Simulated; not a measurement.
Final energies of hydrogen isocyanide in kcal/mol relative to the state "singlet", each level at its own relaxed geometry (unnamed code in def2-TZVP; open shells unrestricted; singlets unrestricted at r2SCANh, unrestricted at CAM-B3LYP). Multiplicity 5 is not shown (unconverged, doubtful, dissociated or too high). A few starts can't show that the lowest structure is among them.

The multiplicity alone is fixed; the levels may sit in different spatial states of the open shells. CCSD(T) was run as well and is left out as doubtful (T1 = 0.072).

The structure taken as zero, at CAM-B3LYP/def2-TZVP:

```xyz
3

C      1.0920     0.1677    -0.0130
N     -0.0533    -0.0082     0.0004
H     -1.0387    -0.1594     0.0125
```
Charge 0, spin multiplicity 1.

```
state        ends at CAM-B3LYP as  r2SCANh  CAM-B3LYP
-------  ------------------------  -------  ---------
triplet   bonds of the start (Cs)     98.0      107.5
singlet  bonds of the start (C∞v)      0.0        0.0
```
